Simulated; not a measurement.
## YIr₃: from a trial structure to a relaxed crystal

Computed with an electronic-structure code, DFT PBE, scalar-relativistic, plane waves, PAW. Cutoff 420 eV, Γ-centred k mesh, Gaussian smearing, no spin polarisation in the final step.

The start puts YIr₃ on the BiF3 (D0_3) structure type (Fm-3m, No. 225), with Y in place of Bi, Ir in place of F, at a guessed volume.

```xyz
4
Lattice="0.0000 3.3536 3.3536 3.3536 0.0000 3.3536 3.3536 3.3536 0.0000" Properties=species:S:1:pos:R:3 pbc="T T T"
Y     0.0000    0.0000    0.0000
Ir    3.3536    3.3536    3.3536
Ir    1.6768    1.6768    1.6768
Ir    5.0303    5.0303    5.0303
```

Cell and atoms relax at zero pressure; the relaxation can't lower the symmetry of the start. After a coarse first stage the cell is made exact in the group found at 0.06 Å.

Formation energies are uncorrected and refer to the elements' standard structures at the same level.

(1) Describe the relaxed structure.

(2) What are its volume, energy, density and gap?

Answers

(1) It keeps Fm-3m (No. 225). The result has the BiF3 (D0_3) structure. Conventional cell: a = 6.510 Å. Y is coordinated by 8 Ir at 2.82 Å and 6 Ir at 3.25 Å; Ir on Wyckoff site b (1 atom of the primitive cell) has 8 Ir at 2.82 Å and 6 Y at 3.25 Å; Ir on Wyckoff site c (2 atoms of the primitive cell) is coordinated by 4 Ir at 2.82 Å, 4 Y at 2.82 Å and 6 Ir at 3.25 Å.

```
Y Ir
1.0
     0.00000    3.25498    3.25498
     3.25498    0.00000    3.25498
     3.25498    3.25498    0.00000
Y Ir
1 3
Direct
  0.00000 0.00000 0.00000
  0.50000 0.50000 0.50000
  0.25000 0.25000 0.25000
  0.75000 0.75000 0.75000
```

(2) The volume per atom is 17.24 Å³. The density is 16.02 g/cm³, the energy over the elements is 0.10 eV/atom and the gap on the 12×12×12 mesh is 0 eV (a metal).

The final run used a 12×12×12 mesh on its 4-atom cell and 0.10 eV smearing. For metals, differences of a few meV/atom aren't resolved. Spin–orbit coupling is left out. Symmetry constrained the relaxation, so the result can be a saddle point.

Cost: 3 runs of about 1.3 core-minutes in all, on AMD EPYC 7R43 (Zen 3) (shared hosts).